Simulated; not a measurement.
in.yaml

```yaml
crystal:
  periodic: [false, false, false]
  atoms:
    - {symbol: Al, position_ang: [0.000000, 0.000000, 0.000000]}
    - {symbol: P, position_ang: [0.000000, 0.000000, 2.072600]}
basis:
  gaussian: {orbitals: 6-31G}
magnetization: {spin_polarized: false}
correlation: {method: ccsdtq, electrons: outside_noble_gas}
```

```sh
$ dft run in.yaml --threads 1 --pin off --events-out ev --progress --plain --max-ram 2393MiB
```

The program prints:

```
496 factors; integrals over basis functions are off by at most 8.7e-8 eV
mean field evaluation 1: about -15847.4322 eV, gradient 2.0e1 eV
mean field evaluation 2: about -15847.4360 eV, gradient 2.0e1 eV
mean field evaluation 4: about -15849.7613 eV, gradient 1.2e0 eV
mean field evaluation 8: about -15849.7763 eV, gradient 1.3e-3 eV
mean field evaluation 16: about -15849.7865 eV, gradient 4.8e-2 eV
mean field evaluation 32: about -15849.7760 eV, gradient 8.2e-2 eV
mean field evaluation 64: about -15842.1975 eV, gradient 2.4e-4 eV
mean field evaluation 96: about -15842.8896 eV, gradient 4.6e0 eV
mean field evaluation 128: about -15849.4384 eV, gradient 6.6e-2 eV
mean field evaluation 160: about -15837.3456 eV, gradient 2.3e1 eV
...
cycle  10  -3.73911412 eV  change   -1.2e-4 eV  update   1.6e-4
cycle  11  -3.73928873 eV  change   -1.7e-4 eV  update   1.0e-4
cycle  12  -3.73924637 eV  change    4.2e-5 eV  update   4.5e-5
cycle  13  -3.73926530 eV  change   -1.9e-5 eV  update   2.2e-5
cycle  14  -3.73925497 eV  change    1.0e-5 eV  update   1.9e-5
cycle  15  -3.73925361 eV  change    1.4e-6 eV  update   1.5e-5
cycle  16  -3.73926227 eV  change   -8.7e-6 eV  update   7.9e-6
cycle  17  -3.73926198 eV  change    2.9e-7 eV  update   6.0e-6
cycle  18  -3.73926033 eV  change    1.6e-6 eV  update   2.3e-6
cycle  19  -3.73925993 eV  change    3.9e-7 eV  update   9.9e-7
Total energy: -15853.51552790 eV, -582.6059497515 hartree
```

For the same geometry and basis full CI lies 2.9 meV lower.

Ran on 1 thread of Arm Neoverse V2, shared host: 3.9 s wall, 0.12 GiB peak host memory.
